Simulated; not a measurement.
Band gap (eV) of solids, some layered (such as hexagonal BN and 2H MoTe2) and some not (such as trigonal Te and TlS, which are built of chains), at two levels: r²SCAN (plane waves, PAW), and HSE06 (PAW).

| solid | r²SCAN | HSE06 | shift (eV) |
|---|---|---|---|
| Tl4CdI6 (P4/mnc, No. 128) | 2.45 | 2.69 | +0.24 |
| Tl3AsS4 (Pnma, No. 62) | 1.79 | 2.26 | +0.47 |
| 1T (CdI2-type) SnSe2 | 0.81 | 1.17 | +0.36 |
| litharge SnO | 0.19 | 0.42 | +0.23 |
| trigonal Te | 0.32 | 0.58 | +0.26 |
| TlS (I4/mcm, No. 140) | 0.43 | 0.86 | +0.43 |
| Tl4HgI6 (P4/mnc, No. 128) | 1.60 | 2.05 | +0.45 |
| 2H MoTe2 | 0.82 | 1.11 | +0.29 |
| hexagonal BN | 4.79 | 5.54 | +0.75 |
| tetradymite Bi2Te3 | 0.52 | 0.64 | +0.12 |

The shifts run from +0.12 eV to +0.75 eV, with a median of +0.33 eV.

Of 10 rows, HSE06 is the larger in 10 and the smaller in 0.

Database compounds that came out metallic weren't drawn.

The program's runs of these crystals have no spin polarisation.

Density-functional gaps are differences of (generalised) Kohn–Sham levels.

Levels without +SOC have no spin–orbit coupling; where heavier elements are present it shifts gaps, mostly down, and can invert bands. Cells: r²SCAN at the measured cell for 8 of them, at the measured cell (atoms relaxed with PBEsol) for 2 of them; HSE06 at the measured cell for 8 of them, at the measured cell (atoms relaxed with PBEsol) for 2 of them. The program's density-functional and Hartree–Fock values are scalar-relativistic unless marked +SOC, with PAW data made under PBE.
